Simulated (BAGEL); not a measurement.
# C3H7NO (propionamide): HF/6-31G(d) (density fitting with cc-pvqz-jkfit, spherical functions)

What is the vertical ionisation energy of C3H7NO (propionamide) at HF/6-31G* (density fitting with cc-pvqz-jkfit, spherical functions)? 

Program for the calculation: BAGEL 1.2.2.

2 further runs of the same task are left out: 2 set aside as unsound or not needed. Runs told in other sessions of the task aren't counted.

### Step 1. Starting point

C3H7NO: 12 atoms, total charge 0, spin state singlet. As SMILES, `CCC(N)=O`. The shape is that of a PBE0-D4/def2-TZVP optimisation. This is one conformer, not always the lowest.

Bond lengths: C1–C2 1.515 Å, C2–C3 1.516 Å, C3–N4 1.358 Å, C3–O5 1.212 Å, C1–H6 1.092 Å, C1–H7 1.090 Å, C1–H8 1.091 Å, C2–H9 1.095 Å, C2–H10 1.097 Å, N4–H11 1.003 Å, N4–H12 1.005 Å. Some angles: C1–C2–C3 112.5°, C2–C3–N4 114.9°, C2–C3–O5 123.0°, N4–C3–O5 122.1°, C1–C2–H9 111.2°, C1–C2–H10 110.4°, C3–C2–H9 109.5°, C3–C2–H10 106.8°, C2–C1–H6 110.7°, C2–C1–H7 110.5°.

### Step 2. The energy at HF/6-31G(d) (density fitting with cc-pvqz-jkfit, spherical functions)

Contents of input.json:

```json
{ "bagel" : [

{
  "title" : "molecule",
  "basis" : "6-31gs.json",
  "df_basis" : "cc-pvqz-jkfit",
  "angstrom" : true,
  "geometry" : [
    { "atom" : "C", "xyz" : [      -0.475890,       1.606780,      -0.209050 ] },
    { "atom" : "C", "xyz" : [      -0.119640,       0.321070,       0.508130 ] },
    { "atom" : "C", "xyz" : [       0.438390,      -0.731980,      -0.429520 ] },
    { "atom" : "N", "xyz" : [       0.413700,      -1.999730,       0.056320 ] },
    { "atom" : "O", "xyz" : [       0.890900,      -0.470180,      -1.523170 ] },
    { "atom" : "H", "xyz" : [      -0.802870,       2.367890,       0.501840 ] },
    { "atom" : "H", "xyz" : [       0.384180,       1.986830,      -0.760240 ] },
    { "atom" : "H", "xyz" : [      -1.278490,       1.443470,      -0.930430 ] },
    { "atom" : "H", "xyz" : [      -0.983820,      -0.086450,       1.042870 ] },
    { "atom" : "H", "xyz" : [       0.648260,       0.508000,       1.268280 ] },
    { "atom" : "H", "xyz" : [       0.058400,      -2.213760,       0.969150 ] },
    { "atom" : "H", "xyz" : [       0.826870,      -2.731940,      -0.494180 ] }
  ]
},

{ "title" : "hf" },

{ "title" : "print", "file" : "orbitals.molden", "orbitals" : true }

]}
```

The basis set 6-31G* is read from a file made from the Basis Set Exchange's data (not shown).

Launch:

```sh
BAGEL_NUM_THREADS=1 BAGEL input.json > input.out
```

Standard output:

```text
* using 1 threads per process

  ===============================================================
  ===============================================================

  *** Geometry ***

  { "atom" : "C", "xyz" : [     -0.899302,      3.036374,     -0.395047 ] },
  { "atom" : "C", "xyz" : [     -0.226087,      0.606734,      0.960227 ] },
  { "atom" : "C", "xyz" : [      0.828437,     -1.383242,     -0.811675 ] },
  { "atom" : "N", "xyz" : [      0.781780,     -3.778942,      0.106429 ] },
  { "atom" : "O", "xyz" : [      1.683557,     -0.888511,     -2.878374 ] },
  { "atom" : "H", "xyz" : [     -1.517204,      4.474664,      0.948340 ] },
  { "atom" : "H", "xyz" : [      0.725995,      3.754565,     -1.436645 ] },
  { "atom" : "H", "xyz" : [     -2.415996,      2.727763,     -1.758258 ] },
  { "atom" : "H", "xyz" : [     -1.859150,     -0.163367,      1.970739 ] },
  { "atom" : "H", "xyz" : [      1.225034,      0.959981,      2.396702 ] },
  { "atom" : "H", "xyz" : [      0.110360,     -4.183400,      1.831428 ] },
  { "atom" : "H", "xyz" : [      1.562558,     -5.162618,     -0.933865 ] },

  Number of auxiliary basis functions:      887

  Since a DF basis is specified, we compute 2- and 3-index integrals:
    o Being stored without compression. Storage requirement is 0.050 GB

  Number of basis functions:       84
  Number of electrons      :       40

    * METHOD: MOLECULE                             1.12

  *** RHF ***

  === Nuclear Repulsion ===
   179.5613743477

      * DIIS with orbital gradients will be used.

  === RHF iteration (6-31gs.json) ===
      0       -246.74817677          0.02125898           0.19
      1       -246.92767976          0.01314165           0.19
      2       -247.00558397          0.00246462           0.19
      3       -247.00880373          0.00099779           0.19
      4       -247.00935987          0.00016717           0.19
      5       -247.00940344          0.00009544           0.19
      6       -247.00941299          0.00004388           0.19
      7       -247.00941668          0.00000979           0.19
      8       -247.00941677          0.00000346           0.19
      9       -247.00941678          0.00000145           0.19
     10       -247.00941678          0.00000044           0.18
     11       -247.00941678          0.00000014           0.19
     12       -247.00941678          0.00000005           0.18
     13       -247.00941678          0.00000002           0.19
     14       -247.00941678          0.00000001           0.18
    * SCF iteration converged.

    * Permanent dipole moment:
           (    0.452492,     0.579559,    -1.383715) a.u.

    * METHOD: HF                                   3.15

    * METHOD: PRINT                                0.01

  ===============================================================
```

It took 4.5 s on 1 thread of Arm Neoverse V2, shared host; peak memory 0.18 GiB.

### Step 3. The doublet cation, same level

input.json, as its differences from that of step 2:

```diff
@@ -23,5 +23,13 @@
 
-{ "title" : "hf" },
+{
+  "title" : "uhf",
+  "charge" : 1,
+  "nopen" : 1
+},
 
-{ "title" : "print", "file" : "orbitals.molden", "orbitals" : true }
+{
+  "title" : "print",
+  "file" : "orbitals.molden",
+  "orbitals" : true
+}
```

The basis set 6-31G* is read from a file made from the Basis Set Exchange's data (not shown).

Launch:

```sh
BAGEL_NUM_THREADS=1 BAGEL input.json > input.out
```

Standard output:

```text
* using 1 threads per process

  ===============================================================
  ===============================================================

  *** Geometry ***

  { "atom" : "C", "xyz" : [     -0.899302,      3.036374,     -0.395047 ] },
  { "atom" : "C", "xyz" : [     -0.226087,      0.606734,      0.960227 ] },
  { "atom" : "C", "xyz" : [      0.828437,     -1.383242,     -0.811675 ] },
  { "atom" : "N", "xyz" : [      0.781780,     -3.778942,      0.106429 ] },
  { "atom" : "O", "xyz" : [      1.683557,     -0.888511,     -2.878374 ] },
  { "atom" : "H", "xyz" : [     -1.517204,      4.474664,      0.948340 ] },
  { "atom" : "H", "xyz" : [      0.725995,      3.754565,     -1.436645 ] },
  { "atom" : "H", "xyz" : [     -2.415996,      2.727763,     -1.758258 ] },
  { "atom" : "H", "xyz" : [     -1.859150,     -0.163367,      1.970739 ] },
  { "atom" : "H", "xyz" : [      1.225034,      0.959981,      2.396702 ] },
  { "atom" : "H", "xyz" : [      0.110360,     -4.183400,      1.831428 ] },
  { "atom" : "H", "xyz" : [      1.562558,     -5.162618,     -0.933865 ] },

  Number of auxiliary basis functions:      887

  Since a DF basis is specified, we compute 2- and 3-index integrals:
    o Being stored without compression. Storage requirement is 0.050 GB

  Number of basis functions:       84
  Number of electrons      :       40

    * METHOD: MOLECULE                             1.13

  *** Open-shell HF ***

  === Nuclear Repulsion ===
   179.5613743477

      * DIIS with orbital gradients will be used.

  === UHF iteration (6-31gs.json) ===
      0       -246.33954630          0.04135900           0.38
      1       -246.46185440          0.03847871           0.37
      2       -246.51757250          0.03127558           0.37
      3       -246.66109683          0.00583699           0.37
      4       -246.68131102          0.00425211           0.37
      5       -246.69865548          0.00241206           0.37
      6       -246.70538871          0.00087914           0.37
      7       -246.70621425          0.00052615           0.37
      8       -246.70663811          0.00040682           0.37
      9       -246.70695477          0.00035908           0.37
[... 27 lines of this table left out ...]
     37       -246.70820402          0.00000002           0.37
     38       -246.70820401          0.00000001           0.37
     39       -246.70820401          0.00000001           0.37
     40       -246.70820402          0.00000001           0.37
    * SCF iteration converged.

    * S^2 (UHF) is 0.7624

    * Permanent dipole moment:
           (   -0.085675,     1.187249,    -0.674104) a.u.

    * METHOD: UHF                                 15.50

    * METHOD: PRINT                                0.01

  ===============================================================
```

Wall time 17 s (1 thread of Arm Neoverse V2, shared host); peak memory 0.18 GiB.

### Step 4. Summary of results

Level: HF/6-31G* (density fitting with cc-pvqz-jkfit, spherical functions).

| quantity | value |
| --- | --- |
| singlet C3H7NO: total energy | -247.00942 Eh |
| singlet C3H7NO: dipole moment | 3.98 D |
| singlet C3H7NO: HOMO energy | -11.05 eV |
| singlet C3H7NO: LUMO energy | 5.58 eV |
| singlet C3H7NO: HOMO–LUMO gap | 16.64 eV |
| doublet cation: total energy | -246.70820 Eh |
| doublet cation: ⟨S²⟩ | 0.762 |
| vertical ionisation energy (to the doublet cation) | 8.196 eV |

In words: The vertical ionisation energy comes to 8.20 eV (189 kcal/mol). −ε(HOMO) before ionisation, 11.05 eV, is 2.86 eV above this ionisation energy.
